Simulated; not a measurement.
Two structures of C3H5F, singlet, reached by relaxing down either side of one saddle point (PBE0-D4/def2-TZVP). Energies are electronic, without zero-point energy. Computed with an electronic-structure code (basis: def2-TZVPP and def2-QZVPP); correlated methods freeze the cores. Extrapolation: Hartree–Fock as exp(−7.88 √X), correlation as X^−2.97. First:

| atom | x (Å) | y (Å) | z (Å) |
| --- | --- | --- | --- |
| H1 | 0.3765 | -1.4040 | -0.7877 |
| C2 | 0.7162 | -0.3695 | -0.8085 |
| C3 | -0.0363 | 0.4482 | 0.1698 |
| F4 | 0.3661 | 1.7340 | 0.1631 |
| C5 | -0.9980 | 0.0741 | 0.9946 |
| H6 | 1.7857 | -0.3410 | -0.5833 |
| H7 | 0.5828 | 0.0292 | -1.8179 |
| H8 | -1.3276 | -0.9548 | 1.0065 |
| H9 | -1.4655 | 0.7839 | 1.6634 |

Second:

H1  (-1.340, -0.963, -0.098)
C2  (1.023, -0.013, -0.972)
C3  (0.346, 0.313, 0.115)
F4  (0.846, 1.244, 0.951)
C5  (-0.953, -0.213, 0.590)
H6  (1.970, 0.456, -1.199)
H7  (0.630, -0.758, -1.648)
H8  (-0.841, -0.663, 1.581)
H9  (-1.681, 0.598, 0.679)
(Å)

Problem. Which bonds change from the first to the second?

Solution. C₃H₅F (C=C(C)F) → C₃H₅F (C=C(C)F); bonds formed: H1–C5; bonds broken: H1–C2.

Problem. Give the saddle point's structure and its height above each. (Judge from chemistry; the value comes from the calculation.)

Solution. By the calculation: 343.5 kJ/mol above the first and 343.5 kJ/mol above the second (CCSD(T) at an estimated basis limit (MP2 extrapolated from triple and quadruple zeta, plus CCSD(T) − MP2 in triple zeta)).
H1  (-0.381, -0.936, -0.350)
C2  (0.825, -0.221, -0.800)
C3  (0.220, 0.541, 0.202)
F4  (0.694, 1.706, 0.638)
C5  (-0.940, -0.062, 0.694)
H6  (1.908, -0.258, -0.919)
H7  (0.281, -0.311, -1.737)
H8  (-0.809, -0.985, 1.251)
H9  (-1.799, 0.526, 1.019)
(Å)

No T1 diagnostic of these runs exceeds 0.013. The restricted Hartree–Fock reference is unstable towards an unrestricted one at one or more of these structures.

For scale, one of the runs: CCSD(T)/def2-TZVPP, 194 basis functions, launched by `dft run in.yaml --threads 2 --pin off --events-out ev --progress --plain --max-ram 4352MiB`. Time: 48 s of wall clock on 2 CPU threads of an Intel Xeon Platinum 8488C; the host was shared. Peak host memory: 2.4 GiB.
